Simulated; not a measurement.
Input (wB97M-V/def2-TZVPD):

Input:
```yaml
crystal:
  periodic: [false, false, false]
  atoms:
    - {symbol: N, position_ang: [-0.00213402, 0.04214599, 0.37919140]}
    - {symbol: C, position_ang: [-0.00747060, 1.44661146, -0.18378675]}
    - {symbol: C, position_ang: [1.17873129, -0.64720590, -0.07181221]}
    - {symbol: C, position_ang: [-1.17037410, -0.66082446, -0.08351890]}
    - {symbol: H, position_ang: [0.86175233, 1.94458640, 0.29284521]}
    - {symbol: H, position_ang: [-0.88711575, 1.93444762, 0.28412978]}
    - {symbol: H, position_ang: [1.27604701, -0.62910707, -1.18225025]}
    - {symbol: H, position_ang: [1.17565772, -1.69085337, 0.27324375]}
    - {symbol: H, position_ang: [2.07028400, -0.15669671, 0.33315067]}
    - {symbol: H, position_ang: [-1.25682128, -0.64379097, -1.19487271]}
    - {symbol: H, position_ang: [-2.07154558, -0.18070831, 0.31251001]}
    - {symbol: H, position_ang: [-1.15863979, -1.70438609, 0.26161086]}
basis:
  gaussian:
    orbitals: def2-TZVPD
hamiltonian:
  xc: {name: wB97M-V}
total_charge: -1
output: {forces: true}
```

Output:

```
Functional definition: wB97M-V
integrals: 0.15 GiB planned
1109 factors; their error is unknown
integrals: 0.19 GiB planned
467 factors; integrals over basis functions are off by at most 2.5e-6 eV
mean field: 1.65 GiB planned
mean field evaluation 1: about -4725.8506 eV, gradient 3.0e1 eV
mean field evaluation 2: about -4726.6780 eV, gradient 2.6e1 eV
mean field evaluation 4: about -4728.3625 eV, gradient 1.5e0 eV
mean field evaluation 8: about -4728.3812 eV, gradient 9.5e-2 eV
mean field evaluation 16: about -4728.3479 eV, gradient 8.0e-3 eV
mean field -4728.34793475 eV, -173.7635816127 hartree, gradient 2.8e-5 eV, S^2 0.000000; 0 other end points of the search recorded, 0 dependent functions left out
the calculation of the forces begins
reference -4728.34800579 eV, -173.7635842233 hartree; 17, 17 occupied and 203, 203 virtual orbitals, 1109 factors
Total energy: -4728.34800579 eV, -173.7635842233 hartree
Atom 0 at    -0.002134     0.042146     0.379191 Å, force    -0.000421     0.177201    -0.121697 eV/Å
Atom 1 at    -0.007471     1.446611    -0.183787 Å, force    -0.000242    -0.162089     0.237207 eV/Å
Atom 2 at     1.178731    -0.647206    -0.071812 Å, force     0.069701    -0.009944    -0.068930 eV/Å
Atom 3 at    -1.170374    -0.660824    -0.083519 Å, force    -0.068891    -0.010748    -0.069621 eV/Å
Atom 4 at     0.861752     1.944586     0.292845 Å, force    -0.069138    -0.028513    -0.063075 eV/Å
Atom 5 at    -0.887116     1.934448     0.284130 Å, force     0.070089    -0.027705    -0.062381 eV/Å
Atom 6 at     1.276047    -0.629107    -1.182250 Å, force    -0.063565    -0.002751     0.106472 eV/Å
Atom 7 at     1.175658    -1.690853     0.273244 Å, force    -0.004600     0.046854    -0.014407 eV/Å
Atom 8 at     2.070284    -0.156697     0.333151 Å, force    -0.046653    -0.013867    -0.018386 eV/Å
Atom 9 at    -1.256821    -0.643791    -1.194873 Å, force     0.062529    -0.002020     0.107100 eV/Å
Atom 10 at    -2.071546    -0.180708     0.312510 Å, force     0.046992    -0.013324    -0.017919 eV/Å
Atom 11 at    -1.158640    -1.704386     0.261611 Å, force     0.004200     0.046905    -0.014363 eV/Å
Dipole moment:     0.003324    -0.960519     0.450419 e Å
```
